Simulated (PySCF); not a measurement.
# CH2FN (SMILES [H]/N=C/F) at CCSD(T)/3-21G

Aim: the vertical singlet–triplet gap of CH2FN at CCSD(T)/3-21G, from 2 runs. 

Program for the calculation: PySCF 2.14.0.

## Step 1: The system as given

CH2FN: 5 atoms, total charge 0, spin state singlet. As SMILES, `[H]/N=C/F`. The coordinates come from a PBE0-D4/def2-TZVP relaxation.

Bond lengths: N1–C2 1.242 Å, C2–F3 1.328 Å, N1–H4 1.016 Å, C2–H5 1.092 Å. Angles: N1–C2–F3 120.0°, N1–C2–H5 129.8°, F3–C2–H5 110.2°, C2–N1–H4 110.6°.

## Step 2: A single-point energy at CCSD(T)/3-21G

The input, job.py:

```python
from pyscf import gto, scf, cc

mol = gto.M(
    atom='''
N     -1.360414    -0.858692    -0.831102
C      0.560304    -0.065196     0.259459
F      2.347796    -1.672030     0.984169
H     -2.539603     0.593563    -1.261014
H      1.086215     1.863270     0.770252
''',
    basis='3-21g',
    unit='bohr',
    max_memory=1860,
    verbose=4,
)

hf = scf.RHF(mol)
hf.conv_tol = 1e-10
hf.kernel()
if not hf.converged:
    hf = hf.newton().run(hf.mo_coeff, hf.mo_occ)

mycc = cc.CCSD(hf, frozen=3)
mycc.kernel()
e_t = mycc.ccsd_t()
e_final = mycc.e_tot + e_t
print(f'total energy: {e_final:.8f} hartree')
```

Command:

```
OMP_NUM_THREADS=1 python job.py
```

What it wrote:

```text
PySCF version 2.14.0

[INPUT] num. atoms = 5
[INPUT] num. electrons = 24
[INPUT] charge = 0
[INPUT] spin (= nelec alpha-beta = 2S) = 0
[INPUT] symmetry False subgroup None
[INPUT] Mole.unit = bohr
[INPUT] Symbol           X                Y                Z      unit          X                Y                Z       unit  Magmom
[INPUT]  1 N     -0.719900086217  -0.454400237599  -0.439800238350 AA   -1.360414000000  -0.858692000000  -0.831102000000 Bohr   0.0
[INPUT]  2 C      0.296500107987  -0.034500237443   0.137299789968 AA    0.560304000000  -0.065196000000   0.259459000000 Bohr   0.0
[INPUT]  3 F      1.242400139089  -0.884800171975   0.520799806494 AA    2.347796000000  -1.672030000000   0.984169000000 Bohr   0.0
[INPUT]  4 H     -1.343900032384   0.314100012845  -0.667299871451 AA   -2.539603000000   0.593563000000  -1.261014000000 Bohr   0.0
[INPUT]  5 H      0.574800224159   0.986000021791   0.407599805066 AA    1.086215000000   1.863270000000   0.770252000000 Bohr   0.0

nuclear repulsion = 68.5575638269001
number of shells = 19
number of NR pGTOs = 51
number of NR cGTOs = 31
basis = 3-21g
ecp = {}

******** <class 'pyscf.scf.hf.RHF'> ********
method = RHF
initial guess = minao
damping factor = 0
level_shift factor = 0
DIIS = <class 'pyscf.scf.diis.CDIIS'>
diis_start_cycle = 1
diis_space = 8
diis_damp = 0
SCF conv_tol = 1e-10
SCF conv_tol_grad = None
SCF max_cycles = 50
direct_scf = True
direct_scf_tol = 1e-13
Set gradient conv threshold to 1e-05
Initial guess from minao.
init E= -192.158954666641
  HOMO = -0.322859482711261  LUMO = 0.0912528172009663  gap/eV = 11.26857
cycle= 1 E= -191.742869303229  delta_E= 0.416  |g|= 0.566  |ddm|= 2.09
  HOMO = -0.421633738620443  LUMO = 0.134509056446651  gap/eV = 15.13342
cycle= 2 E= -191.802854058288  delta_E= -0.06  |g|= 0.345  |ddm|= 0.608
  HOMO = -0.458359181099701  LUMO = 0.165295382703124  gap/eV = 16.97051
cycle= 3 E= -191.824300834529  delta_E= -0.0214  |g|= 0.0427  |ddm|= 0.244
  HOMO = -0.447446278019537  LUMO = 0.180140138908705  gap/eV = 17.07750
cycle= 4 E= -191.82530047452  delta_E= -0.001  |g|= 0.0222  |ddm|= 0.0696
  HOMO = -0.454125495173648  LUMO = 0.177919762153081  gap/eV = 17.19883
cycle= 5 E= -191.825485851395  delta_E= -0.000185  |g|= 0.0079  |ddm|= 0.0299
  HOMO = -0.455118993959917  LUMO = 0.177831013230172  gap/eV = 17.22345
cycle= 6 E= -191.82553440205  delta_E= -4.86e-05  |g|= 0.00348  |ddm|= 0.0181
  HOMO = -0.455648197053802  LUMO = 0.178317450475434  gap/eV = 17.25108
cycle= 7 E= -191.825541170371  delta_E= -6.77e-06  |g|= 0.000687  |ddm|= 0.00814
  HOMO = -0.455832707772907  LUMO = 0.178284145676626  gap/eV = 17.25520
cycle= 8 E= -191.825541472146  delta_E= -3.02e-07  |g|= 0.000143  |ddm|= 0.00192
  HOMO = -0.455835129935199  LUMO = 0.178276934261961  gap/eV = 17.25507
cycle= 9 E= -191.825541483201  delta_E= -1.11e-08  |g|= 2.59e-05  |ddm|= 0.000361
  HOMO = -0.455835607311512  LUMO = 0.178277989170372  gap/eV = 17.25511
cycle= 10 E= -191.825541483637  delta_E= -4.36e-10  |g|= 3.83e-06  |ddm|= 6.36e-05
  HOMO = -0.45583531422285  LUMO = 0.17827828155441  gap/eV = 17.25511
cycle= 11 E= -191.825541483645  delta_E= -8.36e-12  |g|= 5.31e-07  |ddm|= 8.62e-06
  HOMO = -0.455835275449925  LUMO = 0.17827830017555  gap/eV = 17.25511
Extra cycle  E= -191.825541483646  delta_E= -5.68e-13  |g|= 2.08e-07  |ddm|= 9.03e-07
converged SCF energy = -191.825541483646

******** <class 'pyscf.cc.ccsd.CCSD'> ********
CC2 = 0
CCSD nocc = 9, nmo = 28
frozen orbitals 3
max_cycle = 50
direct = 0
conv_tol = 1e-07
conv_tol_normt = 1e-05
diis_space = 6
diis_start_cycle = 0
diis_start_energy_diff = 1e+09
Init t2, MP2 energy = -192.141243007592  E_corr(MP2) -0.315701523946507
Init E_corr(CCSD) = -0.315701523946523
cycle = 1  E_corr(CCSD) = -0.315044526761022  dE = 0.000656997186  norm(t1,t2) = 0.0553386
cycle = 2  E_corr(CCSD) = -0.325708748125769  dE = -0.0106642214  norm(t1,t2) = 0.0201984
cycle = 3  E_corr(CCSD) = -0.326727703258274  dE = -0.00101895513  norm(t1,t2) = 0.00987004
cycle = 4  E_corr(CCSD) = -0.32878981734794  dE = -0.00206211409  norm(t1,t2) = 0.00445963
cycle = 5  E_corr(CCSD) = -0.328828719901254  dE = -3.89025533e-05  norm(t1,t2) = 0.000786246
cycle = 6  E_corr(CCSD) = -0.328755926016132  dE = 7.27938851e-05  norm(t1,t2) = 0.000272365
cycle = 7  E_corr(CCSD) = -0.328749048121622  dE = 6.87789451e-06  norm(t1,t2) = 5.09774e-05
cycle = 8  E_corr(CCSD) = -0.328752387453412  dE = -3.33933179e-06  norm(t1,t2) = 1.90659e-05
cycle = 9  E_corr(CCSD) = -0.328752084479657  dE = 3.02973754e-07  norm(t1,t2) = 7.96196e-06
cycle = 10  E_corr(CCSD) = -0.328752257423285  dE = -1.72943627e-07  norm(t1,t2) = 2.61584e-06
cycle = 11  E_corr(CCSD) = -0.328752250401075  dE = 7.02221009e-09  norm(t1,t2) = 9.42518e-07
CCSD converged
E(CCSD) = -192.1542937340468  E_corr = -0.3287522504010747
CCSD(T) correction = -0.00892979715857063
total energy: -192.16322353 hartree
```

Wall time 1.1 s (1 thread of Arm Neoverse V1, shared host); peak memory 0.11 GiB.

## Step 3: The triplet at the same level

The input, input.py:

```python
from pyscf import gto, scf, cc

system = gto.M(
    atom='''
N     -0.719900    -0.454400    -0.439800
C      0.296500    -0.034500     0.137300
F      1.242400    -0.884800     0.520800
H     -1.343900     0.314100    -0.667300
H      0.574800     0.986000     0.407600
''',
    verbose=4,
    spin=2,
    basis='3-21g',
    max_memory=1860,
)

hf = scf.UHF(system)
hf.conv_tol = 1e-10
hf.kernel()
if not hf.converged:
    hf = hf.newton().run(hf.mo_coeff, hf.mo_occ)

mycc = cc.CCSD(hf, frozen=3)
mycc.kernel()
e_t = mycc.ccsd_t()
e_tot = mycc.e_tot + e_t
print('E = %.10f Eh' % e_tot)
```

Command:

```
OMP_NUM_THREADS=1 python input.py
```

What it wrote:

```text
PySCF version 2.14.0

[INPUT] num. atoms = 5
[INPUT] num. electrons = 24
[INPUT] charge = 0
[INPUT] spin (= nelec alpha-beta = 2S) = 2
[INPUT] symmetry False subgroup None
[INPUT] Mole.unit = angstrom
[INPUT] Symbol           X                Y                Z      unit          X                Y                Z       unit  Magmom
[INPUT]  1 N     -0.719900000000  -0.454400000000  -0.439800000000 AA   -1.360413837074  -0.858691551002  -0.831101549584 Bohr   0.0
[INPUT]  2 C      0.296500000000  -0.034500000000   0.137300000000 AA    0.560303795934  -0.065195551297   0.259459396903 Bohr   0.0
[INPUT]  3 F      1.242400000000  -0.884800000000   0.520800000000 AA    2.347795737160  -1.672029675015   0.984169365673 Bohr   0.0
[INPUT]  4 H     -1.343900000000   0.314100000000  -0.667300000000 AA   -2.539602938803   0.593562975726  -1.261014242922 Bohr   0.0
[INPUT]  5 H      0.574800000000   0.986000000000   0.407600000000 AA    1.086214576400   1.863269958821   0.770252368373 Bohr   0.0

nuclear repulsion = 68.5575690231406
number of shells = 19
number of NR pGTOs = 51
number of NR cGTOs = 31
basis = 3-21g
ecp = {}

******** <class 'pyscf.scf.uhf.UHF'> ********
method = UHF
initial guess = minao
damping factor = 0
level_shift factor = 0
DIIS = <class 'pyscf.scf.diis.CDIIS'>
diis_start_cycle = 1
diis_space = 8
diis_damp = 0
SCF conv_tol = 1e-10
SCF conv_tol_grad = None
SCF max_cycles = 50
direct_scf = True
direct_scf_tol = 1e-13
number electrons alpha = 13  beta = 11
Set gradient conv threshold to 1e-05
init E= -192.158955340112
[... the frontier-level lines of each cycle are left out ...]


[... 117 lines left out ...]
converged SCF energy = -191.658409995599  <S^2> = 2.011415  2S+1 = 3.0076004
[... 12 lines left out ...]
Init t2, MP2 energy = -0.263954874010846
[... 26 lines left out ...]
UCCSD converged
[... 2 lines left out ...]
E = -191.9484439650 Eh
```

It took 3 s on 1 thread of Arm Neoverse V1, shared host; peak memory 0.12 GiB.

## Step 4: Results

At CCSD(T)/3-21G, 3 core orbitals frozen:

| quantity | value |
| --- | --- |
| singlet: total energy | -192.16322 Eh |
| singlet: dipole moment (Hartree–Fock density) | 3.51 D |
| singlet: HOMO energy (Hartree–Fock orbitals) | -12.40 eV |
| singlet: LUMO energy (Hartree–Fock orbitals) | 4.85 eV |
| singlet: HOMO–LUMO gap (Hartree–Fock orbitals) | 17.26 eV |
| singlet: correlation energy (3 core orbitals frozen) | -337.7 mEh |
| singlet: (T) correction | -8.93 mEh |
| singlet: T1 diagnostic | 0.013 |
| triplet: total energy | -191.94844 Eh |
| triplet: dipole moment (Hartree–Fock density) | 3.10 D |
| triplet: HOMO energy (Hartree–Fock orbitals) (highest over α and β) | -6.67 eV |
| triplet: LUMO energy (Hartree–Fock orbitals) (lowest over α and β) | 1.11 eV |
| triplet: correlation energy (3 core orbitals frozen) | -290.0 mEh |
| triplet: (T) correction | -5.17 mEh |
| triplet: ⟨S²⟩ of the reference determinant | 2.011 |
| triplet: T1 diagnostic | 0.015 |
| vertical energy of the triplet above the singlet | 5.844 eV |

At this shape the triplet lies 5.84 eV (564 kJ/mol) above the singlet. The triples (singlet) make up 2.6 % of the correlation energy. Mulliken charges (triplet) of the mean-field density run from -0.55 on N1 to +0.36 on H4; they depend strongly on the basis. The triples (triplet) make up 1.8 % of the correlation energy.
